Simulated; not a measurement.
This script for the interaction energy of a dimer with the counterpoise correction of CF2, SMILES F[C]F with the program through its Python package holds a mistake.

The script, `cf2.py`:
```python
'''Interaction energy of two CF2 molecules, with the counterpoise correction.'''

import dft

FIRST = [
    ('F', (0.3969, 1.0328, 0.3328)),
    ('C', (0.3268, -0.2722, 0.1497)),
    ('F', (-0.7238, -0.7606, -0.4825)),
]
SECOND = [
    ('F', (-3.0371, 1.8742, -0.7033)),
    ('C', (-2.4905, 2.7168, 0.1526)),
    ('F', (-1.2424, 3.0949, -0.0507)),
]

def energy(atoms, ghosts=()):
    molecule = dft.Crystal.molecule()
    for symbol, xyz in atoms:
        molecule = molecule.atom(symbol, xyz)
    calc = (
        molecule.calculation()
        .basis(gaussian='cc-pVDZ')
        .functional('pbe0')
    )
    deck = calc.input()
    if ghosts:
        deck = deck.set(dft.key.basis.gaussian.ghost_atoms, [{'symbol': s, 'position_ang': list(xyz)} for s, xyz in ghosts])
    return dft.Session.from_dict(deck).execute().report['free_energy_ev']

# monomers in their own basis and in the basis of the dimer
both = energy(FIRST + SECOND)
alone = energy(FIRST) + energy(SECOND)
ghosted = energy(FIRST, SECOND) + energy(SECOND, FIRST)
print(f'dimer {both:.6f} eV')
print(f'interaction, uncorrected   {(both - alone):8.3f} eV')
print(f'interaction, counterpoise  {(both - ghosted):8.3f} eV')
print(f'basis-set superposition    {(alone - ghosted):8.3f} eV')
```

```console
$ python cf2.py
Traceback (most recent call last):
  File "cf2.py", line 31, in <module>
    both = energy(FIRST + SECOND)
  File "cf2.py", line 28, in energy
    return dft.Session.from_dict(deck).execute().report['free_energy_ev']
           ^^^^^^^^^^^^^^^^^^^^^^^^^^^^^^^^^^^^^^
  ...
AttributeError: 'dft.Session' object has no attribute 'execute'
$ echo $?
1
```
(Library frames cut from the traceback.)

Find the fault and give the corrected script.

The fault: a session has to be planned before it's executed. The correction:

```diff
--- before
+++ after
@@ -27,3 +27,3 @@
         deck = deck.set(dft.key.basis.gaussian.ghost_atoms, [{'symbol': s, 'position_ang': list(xyz)} for s, xyz in ghosts])
-    return dft.Session.from_dict(deck).execute().report['free_energy_ev']
+    return dft.Session.from_dict(deck).plan().execute().report['free_energy_ev']
```

After the fix:

```console
$ python cf2.py
dimer -12923.247846 eV
interaction, uncorrected     -0.016 eV
interaction, counterpoise     0.045 eV
basis-set superposition       0.061 eV
```

Total energies depend on the basis set; only differences at equal settings carry meaning. The dimer is a generated trial pose of unrelaxed monomers, not a minimum, so the figure is no binding energy, and the basis set is small. This level lacks the dispersion part of the attraction (electrostatics and induction are there), which can decide the sign where the interaction is weak. Timing: 5.5 s on 1 thread of Intel(R) Xeon(R) Platinum 8488C (Sapphire Rapids), with other jobs on the host, peak memory 0.21 GiB.

(Lines on the test bed's own set-up are left out of the output.)
